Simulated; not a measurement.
Born–Oppenheimer molecular dynamics of CH5Al (7 atoms, charge 0, multiplicity 1). It starts from a rough guess of a transition structure, not a stationary point.

These are results of UKS B3LYP-D4/cc-pVDZ, not measurements.

```
ensemble                      : NVE (velocity Verlet)
time step                     : 0.5 fs
steps asked                   : 150
starting velocities drawn for : 300 K
seed                          : 451706
```

Frames 5 fs apart, positions in Å.

Velocities at 0.0 fs (Å/ps):

```
Al 2.46 -0.17 -0.95
H 6.14 6.43 23.25
C -2.91 -0.77 -1.73
H -1.05 -31.27 3.32
H -3.37 -4.59 2.42
H -21.75 25.37 12.53
H -11.08 17.78 4.61
```

```xyz
7
Properties=species:S:1:pos:R:3 time_fs=0.0 energy_less_start_eV=0.000 T=300
Al -0.845 0.560 -0.434
H -0.947 -0.350 1.344
C 0.857 -0.272 -0.105
H -0.046 -0.472 0.946
H -1.968 1.389 -1.166
H 1.177 -1.154 -0.669
H 1.771 0.300 0.084
7
Properties=species:S:1:pos:R:3 time_fs=5.0 energy_less_start_eV=-1.645 T=2826
Al -0.834 0.557 -0.432
H -1.168 -0.192 1.397
C 0.837 -0.271 -0.099
H 0.307 -0.631 0.768
H -1.995 1.384 -1.181
H 1.104 -1.163 -0.709
H 1.702 0.401 0.119
7
Properties=species:S:1:pos:R:3 time_fs=10.0 energy_less_start_eV=-2.445 T=4077
Al -0.839 0.550 -0.409
H -1.639 0.213 1.142
C 0.842 -0.268 -0.125
H 0.850 -0.971 0.901
H -1.933 1.370 -1.254
H 1.111 -1.108 -0.813
H 1.623 0.441 0.128
7
Properties=species:S:1:pos:R:3 time_fs=15.0 energy_less_start_eV=-2.548 T=4239
Al -0.865 0.542 -0.365
H -2.061 0.709 0.655
C 0.876 -0.305 -0.139
H 1.162 -1.067 0.892
H -1.709 1.343 -1.457
H 1.238 -0.876 -1.014
H 1.667 0.490 0.020
7
Properties=species:S:1:pos:R:3 time_fs=20.0 energy_less_start_eV=-2.245 T=3757
Al -0.903 0.537 -0.318
H -2.386 1.111 0.320
C 0.938 -0.353 -0.131
H 1.294 -0.947 0.558
H -1.280 1.286 -1.828
H 1.330 -0.656 -1.185
H 1.624 0.513 -0.138
7
Properties=species:S:1:pos:R:3 time_fs=25.0 energy_less_start_eV=-1.321 T=2344
Al -0.947 0.539 -0.282
H -2.457 1.313 0.132
C 0.989 -0.353 -0.185
H 1.534 -1.252 0.701
H -0.674 1.084 -2.056
H 1.205 -0.550 -1.207
H 1.537 0.646 -0.151
7
Properties=species:S:1:pos:R:3 time_fs=30.0 energy_less_start_eV=-0.907 T=1705
Al -0.984 0.547 -0.269
H -2.268 1.309 0.042
C 1.043 -0.357 -0.189
H 1.442 -1.025 0.337
H -0.161 0.792 -1.933
H 1.042 -0.656 -1.330
H 1.435 0.661 -0.008
7
Properties=species:S:1:pos:R:3 time_fs=35.0 energy_less_start_eV=-0.409 T=933
Al -0.990 0.548 -0.279
H -2.235 1.332 0.113
C 1.040 -0.324 -0.229
H 1.636 -1.292 0.465
H -0.044 0.629 -1.608
H 0.911 -0.665 -1.174
H 1.443 0.646 0.072
7
Properties=species:S:1:pos:R:3 time_fs=40.0 energy_less_start_eV=-1.563 T=2704
Al -0.972 0.541 -0.297
H -2.366 1.388 0.302
C 1.027 -0.337 -0.183
H 1.571 -1.132 0.405
H -0.319 0.793 -1.565
H 0.917 -0.689 -1.323
H 1.573 0.647 -0.017
7
Properties=species:S:1:pos:R:3 time_fs=45.0 energy_less_start_eV=-2.299 T=3846
Al -0.948 0.534 -0.304
H -2.280 1.232 0.457
C 0.981 -0.343 -0.149
H 1.546 -1.104 0.525
H -0.737 1.211 -2.004
H 1.088 -0.585 -1.142
H 1.652 0.520 -0.250
7
Properties=species:S:1:pos:R:3 time_fs=50.0 energy_less_start_eV=-1.618 T=2803
Al -0.912 0.534 -0.323
H -2.033 0.897 0.613
C 0.915 -0.322 -0.110
H 1.450 -1.150 0.709
H -1.242 1.498 -2.163
H 1.221 -0.738 -1.224
H 1.691 0.503 -0.319
7
Properties=species:S:1:pos:R:3 time_fs=55.0 energy_less_start_eV=-2.805 T=4622
Al -0.867 0.542 -0.363
H -1.900 0.531 0.929
C 0.885 -0.314 -0.110
H 1.048 -0.884 0.695
H -1.627 1.488 -1.829
H 1.122 -0.933 -0.968
H 1.605 0.487 -0.142
```

Of the whole run (75 fs, mean temperature of the second half 2840 K): The conserved energy stayed within 2.4 meV per atom of its start (net change -0.91 meV per atom), so the integration is sound. The system heated up, since it started high on the potential surface and ran downhill. A run of 0.075 ps of so small a system gives no equilibrium averages. The orbitals stay closed-shell, which can raise the energy where a bond breaks towards radicals; this wasn't checked here.

Time of the run: 2.8 min on 1 CPU thread of a shared host.
